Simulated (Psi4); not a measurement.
**PHF2 (difluorophosphine): PBE0/def2-TZVPP**

What is the vertical ionisation energy of PHF2 (difluorophosphine) at PBE0/def2-TZVPP? The job is set up through a Python script.

The calculation is run with Psi4 1.11.

1 further run of the same task is left out (set aside as unsound or not needed).

## 1. The structure to begin with

The species is PHF2 (4 atoms), meant as a singlet with charge 0. SMILES: `FPF`. Geometry: relaxed at GFN2-xTB.

Bond lengths: F1–P2 1.617 Å, P2–F3 1.617 Å, P2–H4 1.418 Å. Angles: F1–P2–F3 94.7°, F1–P2–H4 92.6°, F3–P2–H4 92.6°.

## 2. The energy at PBE0/def2-TZVPP

run.py reads:

```python
import psi4

psi4.set_memory('1600 MB')
psi4.set_num_threads(1)
psi4.set_output_file('psi4.out', False)

geom = psi4.geometry("""
0 1
F
P 1 1.616743
F 2 1.616712 1 94.74837
H 2 1.418362 3 92.61156 1 92.79116
units angstrom
symmetry c1
""")

options = {'puream': True, 'e_convergence': 1e-09, 'd_convergence': 1e-08, 'scf_type': 'pk', 'dft_radial_points': 99, 'dft_spherical_points': 590}
psi4.set_options(options)

E = psi4.energy('pbe0/def2-TZVPP')
print('E =', round(E, 9))
for k, v in sorted(psi4.core.scalar_variables().items()):
    print(f'{k:45s} {v:18.10f}')
```

Command:

```console
$ python run.py
```

psi4.out:

```text
[...]
  Running in c1 symmetry.
[...]
  Nuclear repulsion =  116.320287340237300
[...]
  Multiplicity = 1
[...]
  Nalpha       = 17
  Nbeta        = 17
[...]
    Number of basis functions: 118
[...]
   @RKS iter   1:  -541.40604528873234   -3.12678e-01   4.19632e-03 ADIIS/DIIS
[...]
   @RKS iter  11:  -541.46708027780483    3.41061e-13   2.15936e-09 DIIS
[...]
    Orbital Energies [Eh]
    ---------------------
    Doubly Occupied:
       1A    -77.321684     2A    -24.786259     3A    -24.786217
       4A     -6.706106     5A     -4.844501     6A     -4.842125
       7A     -4.835798     8A     -1.263539     9A     -1.230163
      10A     -0.680691    11A     -0.542902    12A     -0.530835
      13A     -0.505809    14A     -0.461193    15A     -0.440652
      16A     -0.435962    17A     -0.305758
[...]
  @RKS Final Energy:  -541.46708027780483
   => Energetics <=
    Nuclear Repulsion Energy =            116.3202873402373001
    One-Electron Energy =                -982.7608231149077938
    Two-Electron Energy =                 358.4696869363422138
    DFT Exchange-Correlation Energy =     -33.4962314394765954
    Empirical Dispersion Energy =           0.0000000000000000
    VV10 Nonlocal Energy =                  0.0000000000000000
    Total Energy =                       -541.4670802778048255
[...]
 Multipole Moments:
 ------------------------------------------------------------------------------------
     Multipole            Electronic (a.u.)      Nuclear  (a.u.)        Total (a.u.)
 ------------------------------------------------------------------------------------
 L = 1.  Multiply by 2.5417464519 to convert [e a0] to [Debye]
 Dipole X            :          1.1515368           -1.3648141           -0.2132773
 Dipole Y            :         -0.3118387            0.7698549            0.4580162
 Dipole Z            :         -0.2857937            0.7074877            0.4216940
 Magnitude           :                                                    0.6580972
[...]
```

The script printed:

```text
E = -541.467080278
CURRENT ENERGY                                   -541.4670802778
CURRENT REFERENCE ENERGY                         -541.4670802778
DD SOLVATION ENERGY                                 0.0000000000
DFT FUNCTIONAL TOTAL ENERGY                      -541.4670802778
DFT TOTAL ENERGY                                 -541.4670802778
DFT VV10 ENERGY                                     0.0000000000
DFT XC ENERGY                                     -33.4962314395
GRID ELECTRONS ALPHA                               16.9999998283
GRID ELECTRONS BETA                                16.9999998283
GRID ELECTRONS TOTAL                               33.9999996566
NUCLEAR REPULSION ENERGY                          116.3202873402
ONE-ELECTRON ENERGY                              -982.7608231149
PCM POLARIZATION ENERGY                             0.0000000000
PE ENERGY                                           0.0000000000
SCF ITERATION ENERGY                             -541.4670802778
SCF ITERATIONS                                     11.0000000000
SCF TOTAL ENERGY                                 -541.4670802778
TWO-ELECTRON ENERGY                               358.4696869363
XC GRID RADIAL POINTS                              99.0000000000
XC GRID SPHERICAL POINTS                          590.0000000000
XC GRID TOTAL POINTS                           225432.0000000000
```

It took 26 s on 1 thread of Intel Xeon at 2.70GHz, shared host; peak memory 0.7 GiB.

## 3. The doublet cation: energy and gradient at UPBE0/def2-TZVPP

f2hp.py reads:

```python
import psi4

psi4.set_memory(1600000000)
psi4.set_num_threads(1)
psi4.core.set_output_file('run.log', False)

geom = psi4.geometry("""
1 2
F
P 1 1.616743
F 2 1.616712 1 94.74837
H 2 1.418362 3 92.61156 1 92.79116
symmetry c1
no_reorient
no_com
""")

options = {'reference': 'uks', 'puream': True, 'e_convergence': 1e-09, 'd_convergence': 1e-08, 'scf_type': 'pk', 'dft_radial_points': 99, 'dft_spherical_points': 590, 'maxiter': 200}
psi4.set_options(options)

e, wfn = psi4.gradient('pbe0/def2-TZVPP', return_wfn=True)
psi4.oeprop(wfn, 'QUADRUPOLE', 'MAYER_INDICES', 'DIPOLE', title='PBE0')
print('gradient / Eh bohr^-1')
print(e.np.round(6))
print(f'energy = {wfn.energy():.10f} Eh')
```

Command:

```console
$ python f2hp.py
```

run.log, cut to the lines that bear on the results:

```text
[...]
  Running in c1 symmetry.
[...]
  Nuclear repulsion =  116.320287340237300
[...]
  Multiplicity = 2
[...]
  Nalpha       = 17
  Nbeta        = 16
[...]
    Number of basis functions: 118
[...]
   @UKS iter   1:  -540.98757752736685    1.05789e-01   3.94442e-03 DIIS/ADIIS
[...]
   @UKS iter  13:  -541.06048137432253   -4.77485e-12   7.90696e-09 DIIS
[...]
   @S^2 Observed:                7.566687094E-01
[...]
  @UKS Final Energy:  -541.06048137432253
   => Energetics <=
    Nuclear Repulsion Energy =            116.3202873402373001
    One-Electron Energy =                -972.1166506482434215
    Two-Electron Energy =                 347.9398283167340651
    DFT Exchange-Correlation Energy =     -33.2039463830504573
    Empirical Dispersion Energy =           0.0000000000000000
    VV10 Nonlocal Energy =                  0.0000000000000000
    Total Energy =                       -541.0604813743225350
[...]
  -Total Gradient:
     Atom            X                  Y                   Z
    ------   -----------------  -----------------  -----------------
       1       -0.014787292143    -0.017877590541    -0.060734354735
       2        0.017546588606     0.097331688997     0.089606905961
       3       -0.014748307890    -0.062030272704    -0.012800604555
       4        0.012010852183    -0.017397710527    -0.016047901107
[...]
 Multipole Moments:
 ------------------------------------------------------------------------------------
     Multipole            Electronic (a.u.)      Nuclear  (a.u.)        Total (a.u.)
 ------------------------------------------------------------------------------------
 L = 1.  Multiply by 2.5417464519 to convert [e a0] to [Debye]
 Dipole X            :          1.0369499           -1.3648141           -0.3278642
 Dipole Y            :          0.3645628            0.7698549            1.1344177
 Dipole Z            :          0.3364524            0.7074877            1.0439401
 Magnitude           :                                                    1.5761375
 L = 2.  Multiply by 1.3450342976 to convert [e a0^2] to [Debye ang]
 Quadrupole XX       :        -19.3459306            6.9966049          -12.3493256
 Quadrupole XY       :          2.2472498           -2.5302033           -0.2829535
[...]
```

On the terminal:

```text
gradient / Eh bohr^-1
[[-0.014787 -0.017878 -0.060734]
 [ 0.017547  0.097332  0.089607]
 [-0.014748 -0.06203  -0.012801]
 [ 0.012011 -0.017398 -0.016048]]
energy = -541.0604813743 Eh
```

It took 49 s on 1 thread of Intel Xeon at 2.70GHz, shared host; peak memory 0.7 GiB.

## 4. Results

At PBE0/def2-TZVPP:

| quantity | value |
| --- | --- |
| singlet PHF2: total energy | -541.46708 Eh |
| singlet PHF2: dipole moment | 1.67 D |
| singlet PHF2: HOMO energy | -8.32 eV |
| singlet PHF2: LUMO energy | -0.95 eV |
| singlet PHF2: HOMO–LUMO gap | 7.37 eV |
| doublet cation: total energy | -541.06048 Eh |
| doublet cation: HOMO energy (highest over α and β) | -17.78 eV |
| doublet cation: LUMO energy (lowest over α and β) | -13.74 eV |
| doublet cation: ⟨S²⟩ | 0.757 |
| doublet cation: largest force on an atom | 6.863 eV/Å |
| vertical ionisation energy (to the doublet cation) | 11.064 eV |

The vertical ionisation energy comes to 11.06 eV (1068 kJ/mol). −ε(HOMO) before ionisation, 8.32 eV, is 2.74 eV below this ionisation energy.
